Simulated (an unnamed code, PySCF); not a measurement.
Noncovalent pair: NH3 (SMILES N) (first 4 atoms) with NH3 (SMILES N); geometry from B3LYP-D3(BJ)/def2-TZVP, rigid monomers moved along the line of their centres of mass till H2···N5 is 2.01 Å.
(charge 0, multiplicity 1):
```xyz
8

N     -0.2029    -0.0362     0.2507
H      0.0198     0.1317     1.2308
H      0.6132    -0.4550    -0.1813
H     -0.3397     0.8660    -0.1911
N     -0.0836     0.0710     3.2421
H     -0.9062    -0.5192     3.1852
H      0.6160    -0.4306     3.7771
H     -0.3367     0.8981     3.7704
```

Monomers are frozen at their geometry in the pair; levels with a basis set take the counterpoise correction. Rows marked so take none.

Correlated levels freeze the cores. CBS: X⁻³ extrapolation of the correlation energy, Hartree–Fock from the larger set. Rows in 3-21G, 6-311+G**, 6-31G*, STO-3G carry no dispersion term and start afresh at each structure (6-31G* with six Cartesian d functions). MP2/6-31G* freezes PySCF's default core.

The values were computed with the unnamed code with Gaussian orbitals; PySCF for 3-21G rows, 6-311+G** rows, 6-31G* rows, STO-3G rows, the dispersion terms. Values without a source in brackets are computed.

Other levels give for the interaction energy: PBE/def2-TZVPPD -2.46; B3LYP/def2-TZVPPD -1.59; B3LYP-D3(BJ)/def2-TZVPPD -2.57; wB97M-V/def2-TZVPPD -2.31; CCSD(T)/CBS(aug-cc-pVDZ, aug-cc-pVTZ) -2.45 kcal/mol.

Question: What do these common cheap choices give for the same quantity: HF/STO-3G (no counterpoise), HF/3-21G (no counterpoise), HF/6-31G*, BP86/6-31G* (no counterpoise), B3LYP/6-31G*, B3LYP/6-311+G** (no counterpoise), MP2/6-31G*, MP2/6-31G* (no counterpoise)?

Answer: HF/STO-3G (no counterpoise) -3.25; HF/3-21G (no counterpoise) -5.41; HF/6-31G* -1.13; BP86/6-31G* (no counterpoise) -3.94; B3LYP/6-31G* -2.89; B3LYP/6-311+G** (no counterpoise) -2.66; MP2/6-31G* -2.10; MP2/6-31G* (no counterpoise) -3.79 kcal/mol. They span -5.41 to -1.13 kcal/mol.
